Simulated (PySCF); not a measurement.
All values below come from B3LYP-D3(BJ)/def2-TZVP // PBE0-D3(BJ)/def2-SVP (PySCF 2.14.0). Isolated molecules, 0 K electronic values unless said otherwise. B3LYP has the VWN-RPA correlation part, as in Gaussian. 

Reference species (SMILES): `c1ccccn1` (neutral, multiplicity 1).

```yaml
HOMO–LUMO gap: 6.12 eV
HOMO: -7.15 eV
dipole_moment: 2.22 D
```

After one change: the HOMO–LUMO gap increases by 1.35 eV; the HOMO decreases by 0.07 eV; the dipole moment falls by 1.11 D.

Question: Name the change that produced these shifts. The new species is one of these.
A. `S`
B. `N`
C. `CSC`
D. `[C-]#[O+]`

Answer: A, `S`
